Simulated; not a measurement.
# triplet NH3: levels of theory compared

Aim: a comparison of 5 runs (U-wB97X/3-21G, UBLYP/3-21G, UCAM-B3LYP/6-31G, UPBE/3-21G, UCCSDT/6-31G) of triplet NH3. 

The results are computed with an electronic-structure code.

### Step 1. The system as given

NH3: 4 atoms, total charge 0, spin state triplet. SMILES of the parent species: `N`. Geometry: relaxed at PBE0-D4/def2-TZVP. That shape belongs to the parent species and isn't relaxed for this state.

Bond lengths: N1–H2 1.013 Å, N1–H3 1.013 Å, N1–H4 1.013 Å. Angles: H2–N1–H3 107.1°, H2–N1–H4 107.1°, H3–N1–H4 107.1°.

### Step 2. A single-point energy at U-wB97X/3-21G (run 1)

in.yaml

```yaml
crystal:
  periodic: [false, false, false]
  atoms:
    - {symbol: "N", position_ang: [-0.069910, 0.249470, 0.110930]}
    - {symbol: H, position_ang: [0.490470, -0.301820, 0.749180]}
    - {symbol: H, position_ang: [-0.887480, -0.301940, -0.118910]}
    - {symbol: H, position_ang: [0.466920, 0.354280, -0.741200]}
basis:
  gaussian:
    orbitals: 3-21G.json
total_charge: 0
magnetization:
  spin_polarized: true
  initial_magnetization: 2
hamiltonian:
  xc: {name: wB97X}
accuracy: high
```

The basis set 3-21G is read from a file made from the Basis Set Exchange's data (not shown).

Started as:

```sh
$ dft run in.yaml --threads 1 --pin off --max-ram 3480MiB --events-out events.jsonl --progress --plain --runs-dir runs
```

Standard output:

```text
Warning: RAYON_NUM_THREADS=1 ignored (pool sized by the plan → 1); use --threads N
Functional definition: wB97X
  name "wB97X"
  parameter omega = 0.3/bohr
  parameter cx = 0.157706
  parameter cx1 = 0.726479
  parameter cx2 = 1.04760
  parameter cx3 = -5.70635
  parameter cx4 = 13.2794
  parameter css1 = -4.33879
  parameter css2 = 18.2308
  parameter css3 = -31.7430
  parameter css4 = 17.2901
  parameter cos1 = 2.37031
  parameter cos2 = -11.3995
  parameter cos3 = 6.58405
  parameter cos4 = -3.78132
  exchange = spin_sum(e_x_unif_sr(omega)*poly(b97_u_x, 1 - cx, cx1, cx2, cx3, cx4)) + cx*exact_x_sr(omega)
      + exact_x_lr(omega)
  correlation = spin_sum(e_c_pw_same_spin*poly(b97_u_same, 1, css1, css2, css3, css4))
      + integral(e_c_pw_opposite_spin*poly(b97_u_opposite, 1, cos1, cos2, cos3, cos4))
291 factors; integrals over basis functions are off by at most 5.5e-9 eV
118 factors; integrals over basis functions are off by at most 1.0e-9 eV
mean field evaluation 1: about -1521.3567 eV, gradient 8.0e0 eV
mean field evaluation 2: about -1521.5191 eV, gradient 4.5e0 eV
mean field evaluation 4: about -1521.5949 eV, gradient 3.8e-2 eV
mean field evaluation 8: about -1521.5842 eV, gradient 7.4e-4 eV
mean field evaluation 16: about -1521.5842 eV, gradient 1.8e-6 eV
mean field -1521.58421602 eV, -55.9171885720 hartree, gradient 2.1e-8 eV, S^2 2.000847; 0 other end points of the search recorded, 0 dependent functions left out
reference -1521.58421593 eV, -55.9171885686 hartree; 6, 4 occupied and 9, 11 virtual orbitals, 291 factors
Total energy: -1521.58421593 eV, -55.9171885686 hartree
```

Run time: 2.4 s. Hardware: 1 thread of Intel Xeon 6975P-C (Granite Rapids), shared host; peak memory 0.25 GiB.

### Step 3. A single-point energy at UBLYP/3-21G (run 2)

job.yaml

```yaml
crystal:
  periodic: [false, false, false]
  atoms:
    - {symbol: "N", position_ang: [-0.069910, 0.249470, 0.110930]}
    - {symbol: H, position_ang: [0.490470, -0.301820, 0.749180]}
    - {symbol: H, position_ang: [-0.887480, -0.301940, -0.118910]}
    - {symbol: H, position_ang: [0.466920, 0.354280, -0.741200]}
basis:
  gaussian: {orbitals: 3-21G.json}
magnetization: {spin_polarized: true, initial_magnetization: 2}
hamiltonian: {xc: {name: BLYP}}
accuracy: high
```

The basis set 3-21G is read from a file made from the Basis Set Exchange's data (not shown).

Started as:

```sh
$ dft run job.yaml --threads 1 --pin off --max-ram 3480MiB --events-out events.jsonl --progress --plain --runs-dir runs
```

Standard output:

```text
Warning: RAYON_NUM_THREADS=1 ignored (pool sized by the plan → 1); use --threads N
Functional definition: BLYP
  name "BLYP"
  parameter beta = 0.0042
  parameter a = 0.04918
  parameter b = 0.132
  parameter c = 0.2533
  parameter d = 0.349
  exchange = b88_x(beta = beta)
  correlation = lyp_c(a = a, b = b, c = c, d = d)
291 factors; integrals over basis functions are off by at most 5.5e-9 eV
mean field evaluation 1: about -1520.7529 eV, gradient 1.8e1 eV
mean field evaluation 2: about -1519.9909 eV, gradient 2.2e1 eV
mean field evaluation 4: about -1521.9249 eV, gradient 8.6e-2 eV
mean field evaluation 8: about -1521.9095 eV, gradient 2.7e-3 eV
mean field evaluation 16: about -1521.9095 eV, gradient 5.3e-8 eV
mean field -1521.90951192 eV, -55.9291429756 hartree, gradient 6.8e-9 eV, S^2 2.000391; 0 other end points of the search recorded, 0 dependent functions left out
reference -1521.90954081 eV, -55.9291440375 hartree; 6, 4 occupied and 9, 11 virtual orbitals, 291 factors
Total energy: -1521.90954081 eV, -55.9291440375 hartree
```

Run time: 0.42 s. Hardware: 1 thread of Intel Xeon 6975P-C (Granite Rapids), shared host.

### Step 4. A single-point energy at UCAM-B3LYP/6-31G (run 3)

run.yaml

```yaml
crystal:
  periodic: [false, false, false]
  atoms:
    - symbol: "N"
      position_ang: [-0.069910, 0.249470, 0.110930]
    - symbol: H
      position_ang: [0.490470, -0.301820, 0.749180]
    - symbol: H
      position_ang: [-0.887480, -0.301940, -0.118910]
    - symbol: H
      position_ang: [0.466920, 0.354280, -0.741200]
basis:
  gaussian:
    orbitals: 6-31G
magnetization:
  spin_polarized: true
  initial_magnetization: 2
hamiltonian:
  xc: {name: CAM-B3LYP}
accuracy: high
```

Started as:

```sh
$ dft run run.yaml --threads 1 --pin off --max-ram 3480MiB --events-out events.jsonl --progress --plain --runs-dir runs
```

Standard output:

```text
Warning: RAYON_NUM_THREADS=1 ignored (pool sized by the plan → 1); use --threads N
Functional definition: CAM-B3LYP
  name "CAM-B3LYP"
  parameter alpha = 0.19
  parameter beta = 0.46
  parameter omega = 0.33/bohr
  parameter ac = 0.81
  exchange = (1 - alpha - beta)*b88_x + beta*b88_x_sr(omega) + alpha*exact_x + beta*exact_x_lr(omega)
  correlation = (1 - ac)*vwn5_c + ac*lyp_c
351 factors; integrals over basis functions are off by at most 8.1e-9 eV
146 factors; integrals over basis functions are off by at most 1.7e-9 eV
mean field evaluation 1: about -1529.5115 eV, gradient 1.3e1 eV
mean field evaluation 2: about -1529.7377 eV, gradient 1.0e1 eV
mean field evaluation 4: about -1530.1846 eV, gradient 3.3e-2 eV
mean field evaluation 8: about -1530.1808 eV, gradient 2.1e-4 eV
mean field evaluation 16: about -1530.1808 eV, gradient 1.4e-7 eV
mean field -1530.18084342 eV, -56.2331088019 hartree, gradient 4.4e-8 eV, S^2 2.000588; 0 other end points of the search recorded, 0 dependent functions left out
reference -1530.18085424 eV, -56.2331091993 hartree; 6, 4 occupied and 9, 11 virtual orbitals, 351 factors
Total energy: -1530.18085424 eV, -56.2331091993 hartree
```

It took 0.56 s on 1 thread of Intel Xeon 6975P-C (Granite Rapids), shared host.

Run 4 isn't shown in full; the table further down has it.

### Step 5. The energy at UCCSDT/6-31G (run 5)

molecule.yaml

```yaml
crystal:
  periodic: [false, false, false]
  atoms:
    - {symbol: "N", position_ang: [-0.069910, 0.249470, 0.110930]}
    - {symbol: H, position_ang: [0.490470, -0.301820, 0.749180]}
    - {symbol: H, position_ang: [-0.887480, -0.301940, -0.118910]}
    - {symbol: H, position_ang: [0.466920, 0.354280, -0.741200]}
basis:
  gaussian:
    orbitals: 6-31G
magnetization:
  spin_polarized: true
  initial_magnetization: 2
accuracy: high
correlation:
  method: ccsdt
  frozen_orbitals: {H: 0, "N": 1}
scf:
  omitted_lower_state_checks: [cluster_reference, increment]
```

Started as:

```sh
$ dft run molecule.yaml --threads 1 --pin off --max-ram 3480MiB --events-out events.jsonl --progress --plain --runs-dir runs
```

Standard output:

```text
Warning: RAYON_NUM_THREADS=1 ignored (pool sized by the plan → 1); use --threads N
[... 12 lines left out ...]
1 core orbitals not correlated: weight in the atoms' cores, before any rotation towards them, 1.000 or more for the frozen orbitals, at most 0.000 for the correlated occupied ones
[... 24 lines left out ...]
Total energy: -1524.54422991 eV, -56.0259670759 hartree
Checks for a lower state left out: cluster_reference, increment
```

Run time: 0.48 s. Hardware: 1 thread of Intel Xeon 6975P-C (Granite Rapids), shared host.

### Step 6. The series

```tsv
run	level	frozen core orbitals	energy (Eh)	⟨S²⟩	wall time
1	U-wB97X/3-21G	–	-55.917189	2.001	2.4 s
2	UBLYP/3-21G	–	-55.929144	2.000	0.42 s
3	UCAM-B3LYP/6-31G	–	-56.233109	2.001	0.56 s
4	UPBE/3-21G	–	-55.879103	2.000	0.59 s
5	UCCSDT/6-31G	1	-56.025967	2.002	0.48 s
```

### Step 7. Results

| quantity | value |
| --- | --- |
| run 5: total energy | -56.02597 Eh |
| run 5: correlation energy (1 core orbital frozen) | -115.1 mEh |
| run 5: ⟨S²⟩ of the reference determinant | 2.002 |
| run 5: T1 diagnostic | 0.006 |

What this shows: Totals of different functionals can't be ranked against each other. All runs together took 4.4 s, the longest 2.4 s.
